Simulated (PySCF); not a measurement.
Predicted microwave data (PBE0-D3(BJ)/def2-SVP geometry optimisation, gas phase in PySCF) for one isomer of C3H4FNO:

```
Rotational constants : A = 14173, B = 1574, C = 1416 MHz
Dipole components    : |μa| = 0.38 D, |μb| = 4.01 D, |μc| = 0.00 D
Inertial defect      : 0.00 u·Å²
κ                    : -0.98
```

Problem. Which structure is it? (One computed conformer of each.)
A. `[O:1]=[CH:2][NH:3]/[CH:4]=[CH:5]\[F:6]` with O1–C2–N3–C4 0°, C2–N3–C4–C5 180°
B. `[N:1]#[C:2][CH2:3][O:4][CH2:5][F:6]` with C2–C3–O4–C5 -68°, C3–O4–C5–F6 -66°
C. `[CH3:1][O:2][C@H:3]([F:4])[C:5]#[N:6]` with C1–O2–C3–F4 -71°
D. `[O:1]=[CH:2][NH:3]/[CH:4]=[CH:5]/[F:6]` with O1–C2–N3–C4 0°, C2–N3–C4–C5 180°
E. `[CH2:1]=[C:2]([F:3])[C:4]([NH2:5])=[O:6]` with C1–C2–C4–N5 179°
F. `[NH2:1][C:2](=[O:3])/[CH:4]=[CH:5]/[F:6]` with H–N1–C2–O3 0° and 180°, N1–C2–C4–C5 179°

Solution. D. It is O=CN/C=C/F, a near-prolate asymmetric top, point group Cs. The candidates at the same level (rigid rotor, commonest isotopes):

```
       SMILES  A (MHz)  B (MHz)  C (MHz)  μa (D)  μb (D)  μc (D)  Δ (u·Å²)  point group                        rotor
      N#CCOCF     8023     2104     1951    1.45    1.35    0.31    -44.09           C1  near-prolate asymmetric top
CO[C@H](F)C#N     7586     2450     1950    4.01    0.03    1.75    -13.74           C1               asymmetric top
 NC(=O)/C=C/F    10416     1912     1615    1.02    3.09    0.00      0.00           Cs  near-prolate asymmetric top
 C=C(F)C(N)=O     5511     3605     2180    0.56    2.36    0.00     -0.01           Cs               asymmetric top
   O=CN/C=C/F    14173     1574     1416    0.38    4.01    0.00      0.00           Cs  near-prolate asymmetric top
   O=CN/C=C\F    14625     1747     1561    1.76    1.29    0.00      0.00           Cs  near-prolate asymmetric top
```

`CO[C@H](F)C#N` has B 56 % too high; `O=CN/C=C\F` has B 11 % too high; `C=C(F)C(N)=O` has B 129 % too high; `NC(=O)/C=C/F` has A 27 % too low; `N#CCOCF` has A 43 % too low. In the right answer the mirror of this Cs structure is the ab plane, so μc vanishes by symmetry (the 0.01 D computed is a residue). No structure here is proved a minimum.

Time and hardware: 6 timed runs behind this (PBE0-D3(BJ)/def2-SVP geometry optimisation; inputs of 10 atoms) took 23 to 43 s of wall time each (median 24 s), on one thread of AMD EPYC 9R14 or Arm Neoverse V1 (where recorded). Some hosts were shared with other jobs.
